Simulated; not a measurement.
C4H8O can be A, `C=CCCO`, or B, `CC(C)C=O`.

Computed with an electronic-structure code on PBE0-D4/def2-TZVP structures; ΔE is electronic, products minus reactants. CBS: MP2 limit from def2 TZ/QZ plus the TZ coupled-cluster correction, frozen cores. Functionals use def2-TZVPP. B3LYP here is the variant with VWN-RPA as its local correlation; programs differ in this. One conformer a species, not always the lowest.

Which is lower in electronic energy at CCSD(T)/CBS, and by how much? (Estimate.)

Computed: B, by 58.7 kJ/mol.

Give E(B) − E(A) in kJ/mol with CCSD/def2-TZVPP, B3LYP, PBE-D4, B2PLYP, MP2/def2-TZVPP, CCSD(T)/def2-TZVPP, HF/def2-TZVPP. (Best estimate.)

The program gave: CCSD/def2-TZVPP -63.2, B3LYP -65.0, PBE-D4 -66.9, B2PLYP -66.9, MP2/def2-TZVPP -67.0, CCSD(T)/def2-TZVPP -63.3, HF/def2-TZVPP -69.3. None reverses the order clearly.

Largest T1 diagnostic: 0.012.

Wall-clock times of runs on species here: CCSD(T)/def2-TZVPP single point (2 runs), 1.7 to 3.7 min each. They ran on 4 threads of Arm Neoverse V1 or Intel Xeon Platinum 8375C. Shared hosts; development build.
